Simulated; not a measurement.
A run for the program: R-r2SCAN/def2-TZVPPD on CH3Cl (SMILES CCl). Files ending in .json are basis or fitting sets from the Basis Set Exchange.

Input:
```yaml
crystal:
  periodic: [false, false, false]
  atoms:
    - {symbol: C, position_ang: [0.54166539, -0.45954345, 1.10028371]}
    - {symbol: Cl, position_ang: [-1.00396213, 0.40608183, 1.41868456]}
    - {symbol: H, position_ang: [0.30404854, -1.39275859, 0.59959812]}
    - {symbol: H, position_ang: [1.15361952, 0.17352821, 0.46564768]}
    - {symbol: H, position_ang: [1.02877986, -0.64237881, 2.05279912]}
basis:
  gaussian:
    orbitals: def2-TZVPPD.json
hamiltonian:
  xc: {name: r2SCAN}
scf: {lower_state_search: off}
```

The head of its log:

```
WARN dft: RAYON_NUM_THREADS=1 ignored (pool sized by the plan → 1); use --threads N
Functional definition: r2SCAN
these checks for a lower state are left out or cut short: stability, starts, cluster_reference, orbital_swaps, neighbouring_geometries, increment
integrals: 0.04 GiB planned
675 factors; their error is unknown
mean field: 0.40 GiB planned
mean field evaluation 1: about -13603.3320 eV, gradient 4.5e1 eV
mean field evaluation 2: about -13598.4181 eV, gradient 6.0e1 eV
```

Predict the final total energy.

-500.0808 hartree.
